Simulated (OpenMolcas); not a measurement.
# quartet [NH3]+ at 6 levels

Wanted: a comparison of 6 runs (UHF/3-21G, U-r2SCAN/3-21G, UM06-2X/3-21G, USVWN5/3-21G, ROMP2/3-21G, ROCCSD(T)/3-21G) of quartet [NH3]+. 

Program for the calculation: OpenMolcas 26.06.

## Step 1: The molecule

The species is [NH3]+ (4 atoms), meant as a quartet with charge +1. SMILES of the parent species: `[NH3+]`. Geometry: relaxed at GFN2-xTB. That shape belongs to the parent species and isn't relaxed for this state.

Bond lengths: N1–H2 1.028 Å, N1–H3 1.028 Å, N1–H4 1.028 Å. Angles: H2–N1–H3 120.0°, H2–N1–H4 120.0°, H3–N1–H4 120.0°.

## Step 2: A single-point energy at UHF/3-21G (run 1)

The input, test.inp:

```
&GATEWAY
  BasLib = $CurrDir
  Coord
  4
  angstrom
  N        0.000140      -0.000820      -0.000330
  H        0.510700      -0.238750       0.859300
  H       -0.995460      -0.239520      -0.089810
  H        0.484620       0.479080      -0.769160
  Basis = 3-21G
  Group = NoSym

&SEWARD

&SCF
  UHF
  Charge = 1
  Spin = 4
  Thresholds = 1e-10 1e-07 1e-07 1e-05
  PrOrbitals = 1 1
```

The basis set 3-21G is read from a file made from the Basis Set Exchange's data (not shown).

Command:

```sh
$ export MOLCAS_MEM=1860
$ pymolcas test.inp > test.log
```

Output:

```text
--- Start Module: gateway ---
[...]
--- Stop Module: gateway /rc=_RC_ALL_IS_WELL_ ---
--- Start Module: seward ---
[...]
      Basis functions           15
--- Stop Module: seward /rc=_RC_ALL_IS_WELL_ ---
--- Start Module: scf ---
[...]
       Convergence after  41 Iterations
[...]
::    Total SCF energy                                -55.0409881829
[...]
      Total spin, S                                     1.5017465790
[...]
      Total electronic charge=    9.000000
      Total            charge=    1.000000
[...]
      Dipole Moment (debye):
      Origin of the operator (angstrom)=    0.0001   -0.0006   -0.0003
                   X= -1.3282E+00               Y= -1.3107E+00               Z=  2.1091E+00           Total=  2.8161E+00
      Center of Charge (angstrom)
[...]
--- Stop Module: scf /rc=_RC_ALL_IS_WELL_ ---
[...]
```

Wall time 2.4 s (1 thread of Arm Neoverse V1, shared host); peak memory 0.37 GiB.

## Step 3: A single-point energy at U-r2SCAN/3-21G (run 2)

The input, test.input:

```
* H3N Kohn-Sham DFT

&GATEWAY
  BasLib
  $CurrDir
  Coord
  4
  angstrom
  N        0.000140      -0.000820      -0.000330
  H        0.510700      -0.238750       0.859300
  H       -0.995460      -0.239520      -0.089810
  H        0.484620       0.479080      -0.769160
  Basis
  3-21G
  Group
  NoSym

&SEWARD
  GridInput
  Grid=UltraFine
  End of Grid

&SCF
  UHF
  Charge
  1
  Spin
  4
  KSDFT
  2
  1.0 MGGA_X_R2SCAN
  1.0 MGGA_C_R2SCAN
  Thresholds
  1e-10 1e-07 1e-07 1e-05
  PrOrbitals
  1 1
```

The basis set 3-21G is read from a file made from the Basis Set Exchange's data (not shown).

Command:

```sh
$ export MOLCAS_MEM=1860
$ pymolcas test.input > test.log
```

Output:

```text
--- Start Module: gateway ---
[...]
--- Stop Module: gateway /rc=_RC_ALL_IS_WELL_ ---
--- Start Module: seward ---
[...]
      Basis functions           15
--- Stop Module: seward /rc=_RC_ALL_IS_WELL_ ---
--- Start Module: scf ---
[...]
       Convergence after  33 Iterations
[...]
::    Total KS-DFT energy                             -55.2979448880
[...]
      Total spin, S                                     1.5006260934
[...]
      Total electronic charge=    9.000000
      Total            charge=    1.000000
[...]
      Dipole Moment (debye):
      Origin of the operator (angstrom)=    0.0001   -0.0006   -0.0003
                   X= -5.6999E-01               Y= -1.3518E-01               Z= -5.1850E-02           Total=  5.8809E-01
      Center of Charge (angstrom)
[...]
--- Stop Module: scf /rc=_RC_ALL_IS_WELL_ ---
[...]
```

It took 16 s on 1 thread of Arm Neoverse V1, shared host; peak memory 0.37 GiB.

Run 3 isn't shown in full; the table further down has it.

## Step 4: A single-point energy at USVWN5/3-21G (run 4)

The input, test.input:

```
&GATEWAY
BasLib = $CurrDir
Coord
4
angstrom
N        0.000140      -0.000820      -0.000330
H        0.510700      -0.238750       0.859300
H       -0.995460      -0.239520      -0.089810
H        0.484620       0.479080      -0.769160
Basis = 3-21G
Group = NoSym
&SEWARD
GridInput
Grid=UltraFine
End of Grid
&SCF
UHF
Charge = 1
Spin = 4
KSDFT = SVWN5
Thresholds = 1e-10 1e-07 1e-07 1e-05
PrOrbitals = 1 1
```

The basis set 3-21G is read from a file made from the Basis Set Exchange's data (not shown).

Command:

```sh
$ export MOLCAS_MEM=1860
$ pymolcas test.input > test.log
```

Output:

```text
--- Start Module: gateway ---
[...]
--- Stop Module: gateway /rc=_RC_ALL_IS_WELL_ ---
--- Start Module: seward ---
[...]
      Basis functions           15
--- Stop Module: seward /rc=_RC_ALL_IS_WELL_ ---
--- Start Module: scf ---
[...]
       Convergence after  32 Iterations
[...]
::    Total KS-DFT energy                             -54.8458728790
[...]
      Total spin, S                                     1.5003043784
[...]
      Total electronic charge=    9.000000
      Total            charge=    1.000000
[...]
      Dipole Moment (debye):
      Origin of the operator (angstrom)=    0.0001   -0.0006   -0.0003
                   X=  7.3734E-01               Y=  1.7966E-01               Z=  6.6960E-02           Total=  7.6186E-01
      Center of Charge (angstrom)
[...]
--- Stop Module: scf /rc=_RC_ALL_IS_WELL_ ---
[...]
```

Wall time 8.1 s (1 thread of Arm Neoverse V1, shared host); peak memory 0.37 GiB.

Run 5 isn't shown in full; the table further down has it.

## Step 5: The energy at ROCCSD(T)/3-21G (run 6)

The input, test.input:

```
>>> EXPORT MOLCAS_PRINT=2

&GATEWAY
 BASLIB=$CurrDir
 COORD
 4
 angstrom
 N        0.000140      -0.000820      -0.000330
 H        0.510700      -0.238750       0.859300
 H       -0.995460      -0.239520      -0.089810
 H        0.484620       0.479080      -0.769160
 BASIS=3-21G
 GROUP=NoSym

&SEWARD

&SCF
 UHF
 CHARGE=1
 SPIN=4
 THRESHOLDS=1e-10 1e-07 1e-07 1e-05
 PRORBITALS=1 1

&RASSCF
 FILEORB=$Project.UnaOrb
 SPIN=4
 NACTEL=3 0 0
 INACTIVE=3
 RAS2=3
 OUTORBITALS=Canonical
 ORBLISTING=Nothing

&MOTRA
 JOBIPH
 FROZEN=1

&CCSDT
 CCT
 TRIPLES=3
 ITERATIONS=80
 ACCURACY=1e-08
 EXTRAPOLATION=5 4
```

The basis set 3-21G is read from a file made from the Basis Set Exchange's data (not shown).

Command:

```sh
$ export MOLCAS_MEM=1860
$ pymolcas test.input > test.log
```

Output:

```text
--- Start Module: gateway ---
[...]
--- Stop Module: gateway /rc=_RC_ALL_IS_WELL_ ---
[...]
      Basis functions           15
[...]
       Convergence after  41 Iterations
[...]
::    Total SCF energy                                -55.0409881829
[...]
      Total spin, S                                     1.5017465790
[...]
      Number of active orbitals                  3
[...]
      Spin quantum number                      1.5
[...]
      Active orbitals                            3
[...]
      Number of CSFs                             1
[...]
      Number of root(s) required                 1
[...]
      Convergence after 11 iterations
[...]
      printout of CI-coefficients larger than  0.05 for root  1
      energy=     -55.037746
      conf/sym  111     Coeff  Weight
             1  uuu   1.00000 1.00000
      Natural orbitals and occupation numbers for root  1
      sym 1:   1.000000   1.000000   1.000000
      ************************************************************************************************************************
      *                                                    Final results                                                     *
[...]
::    RASSCF root number  1 Total energy:    -55.03774581
[...]
      Total electronic charge=    9.000000
      Total            charge=    1.000000
[...]
      Dipole Moment (debye):
      Origin of the operator (angstrom)=    0.0001   -0.0006   -0.0003
                   X= -1.2817E+00               Y= -1.2647E+00               Z=  2.0354E+00           Total=  2.7175E+00
      Center of Charge (angstrom)
[...]
--- Start Module: motra ---
[...]
      Convergence after                    25  Iterations
      Total energy (diff) :     -55.12644940       0.00000000
[...]
 METHOD                       : CCSD+T(CCSD)+<T3(1)WT1>+<T3(1)UT2> = CCSD(T)
[...]
       CCSD     =       -55.1264494047912
[...]
```

Wall time 3.3 s (1 thread of Arm Neoverse V1, shared host); peak memory 0.37 GiB.

## Step 6: All runs side by side

```
run            level  integration grid  frozen core orbitals  energy (Eh)  HOMO energy (eV)   ⟨S²⟩  wall time
  1        UHF/3-21G                 –                     –   -55.040988            -12.85  3.757      2.4 s
  2   U-r2SCAN/3-21G         UltraFine                     –   -55.297945             -9.37  3.753       16 s
  3    UM06-2X/3-21G         UltraFine                     –   -55.285713            -10.91  3.752       15 s
  4     USVWN5/3-21G         UltraFine                     –   -54.845873             -9.02  3.751      8.1 s
  5      ROMP2/3-21G                 –                     1   -55.112375                 –      –      3.3 s
  6  ROCCSD(T)/3-21G                 –                     1   -55.128432                 –      –      3.3 s
```

## Step 7: Outcome

```
             quantity         value
  run 6: total energy  -55.12843 Eh
run 6: (T) correction     -1.98 mEh
```

What this shows: Totals of different functionals can't be ranked against each other. All runs together took 48 s, the longest 16 s.
